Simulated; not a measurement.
`O/C=N/CF`, charge 0, multiplicity 1.

Give a relaxed structure at PBE0-D4/def2-TZVP. (An estimate is asked.)

Computed: 
Cartesian coordinates in Å:
```
O -0.495 1.588 1.529
C -0.516 0.581 0.651
N 0.517 0.208 0.041
C 0.467 -0.859 -0.881
F -0.793 -1.425 -1.034
H 0.414 1.915 1.567
H -1.511 0.154 0.548
H 0.779 -0.504 -1.869
H 1.138 -1.658 -0.553
```
Point group Cs.
This is one stationary point; other conformers may exist.

Wall time of a run on this molecule: PBE0-D4/def2-TZVP vibrational analysis, 2.2 min. It ran on 2 threads of Arm Neoverse V1. Shared host; development build.
